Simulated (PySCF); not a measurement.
## Basis set benchmark on one molecule

Molecule: `CC(C)C=O`, C$_{4}$H$_{8}$O.

Atoms are numbered as in `[CH3:1][CH:2]([CH3:3])[CH:4]=[O:5]`. Hydrogens are named by the atom that carries them.

Geometry PBE0-D3(BJ)/def2-SVP throughout; GIAO in PySCF 2.14, gas phase, one conformer, non-relativistic; equivalent atoms averaged; functional PBE0.

Reference values (measured; solution, not stated per compound (mostly CDCl3 or CCl4); Pretsch, Buehlmann, Badertscher, Structure Determination of Organic Compounds, 4th ed. (2009)): δ(C2) = 41.1 ppm, δ(C1/C3) = 15.5 ppm, δ(H(C2)) = 2.39 ppm, δ(H(C1)/H(C3)) = 1.13 ppm. Computed shifts are taken against TMS, calculated as an isolated molecule at each level.

Problem. How do the basis sets STO-3G, 6-31G, pcSseg-0, 6-31G*, def2-SVP, cc-pVDZ, pcSseg-1, 6-311+G(2d,p), aug-cc-pVDZ, def2-TZVP, IGLO-III, cc-pVTZ, pcSseg-2 perform against the reference? Times are CPU seconds on shared hosts with different chips, so compare them loosely.

Solution. 
| basis set | functions | C2 | C1/C3 | H(C2) | H(C1)/H(C3) | mean abs. error C | mean abs. error H | core-s |
| --- | --- | --- | --- | --- | --- | --- | --- | --- |
| STO-3G | 33 | 37.7 | 21.0 | 1.91 | 1.08 | 4.4 | 0.27 | 4.1 |
| 6-31G | 61 | 42.7 | 16.6 | 2.37 | 1.23 | 1.4 | 0.06 | 7.3 |
| pcSseg-0 | 61 | 44.3 | 18.2 | 2.17 | 1.30 | 2.9 | 0.20 | 4.3 |
| 6-31G* | 86 | 40.5 | 15.6 | 2.18 | 1.05 | 0.4 | 0.14 | 9.1 |
| def2-SVP | 110 | 41.1 | 15.5 | 1.89 | 0.92 | 0.0 | 0.36 | 13 |
| cc-pVDZ | 110 | 45.1 | 16.6 | 1.92 | 0.98 | 2.6 | 0.31 | 8.3 |
| pcSseg-1 | 125 | 44.7 | 16.1 | 1.93 | 1.06 | 2.1 | 0.27 | 8.4 |
| 6-311+G(2d,p) | 183 | 45.6 | 15.2 | 2.24 | 1.02 | 2.4 | 0.13 | 26 |
| aug-cc-pVDZ | 187 | 46.0 | 15.2 | 2.27 | 1.14 | 2.6 | 0.07 | 20 |
| def2-TZVP | 203 | 46.4 | 16.0 | 2.24 | 1.02 | 2.9 | 0.13 | 32 |
| IGLO-III | 255 | 47.3 | 16.2 | 2.24 | 1.07 | 3.4 | 0.10 | 28 |
| cc-pVTZ | 262 | 45.3 | 15.8 | 2.16 | 1.04 | 2.2 | 0.16 | 34 |
| pcSseg-2 | 292 | 47.5 | 16.5 | 2.21 | 1.06 | 3.7 | 0.12 | 32 |

For $^{13}$C the closest is def2-SVP (0.0 ppm) and the furthest STO-3G (4.4 ppm).

For $^{1}$H the closest is 6-31G (0.06 ppm, with aug-cc-pVDZ practically level) and the furthest def2-SVP (0.36 ppm). Where a smaller basis beats a larger one, errors probably cancel; the largest sets show where the functional converges. One molecule is a small sample, and vibrational and solvent effects are absent from the calculation.

A small basis that lands close on one nucleus may do so by chance; judge by the trend and by all nuclei.

Hardware for the timed runs behind this: one thread of Arm Neoverse V1 or Intel Xeon Platinum 8488C (where recorded). Some machines were shared with other jobs.
